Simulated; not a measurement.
Reactions of C₃H₇NO, SMILES `COC=CN`.

Isolated molecules relaxed with PBE0-D4/def2-TZVP; ΔE leaves out vibrations. CBS: MP2 limit from def2 TZ/QZ plus the TZ coupled-cluster correction, frozen cores. This one scheme is used for every species. Double bonds are as drawn, so ΔE can hold a change between cis and trans. Functionals use def2-TZVPP. One conformer a species, not always the lowest.

```tsv
reaction	CCSD(T)/CBS(def2) (kJ/mol)
`CO/C=C/N` + HCl → `CO/C=C/Cl` + NH₃	3
`CO/C=C/N` → `CNC(C)=O`	-158
`CO/C=C/N` + H–F → `N/C=C\F` + CH₃OH	?
`CO/C=C/N` → `C=C(O)NC`	-59
```

Q: Fill in the missing values. (Best estimate.)

A: The calculation gave: `CO/C=C/N` + H–F → `N/C=C\F` + CH₃OH: +14.9 kJ/mol.

Largest T1 diagnostic: 0.014, for `CNC(C)=O`.

Wall times of runs on species here: CCSD(T)/def2-TZVPP single point (9 runs), 0.25 s to 4.2 min each. They ran on 2 to 4 threads of various AMD EPYC, Arm Neoverse and Intel Xeon processors (where recorded). Some shared hosts; development build.
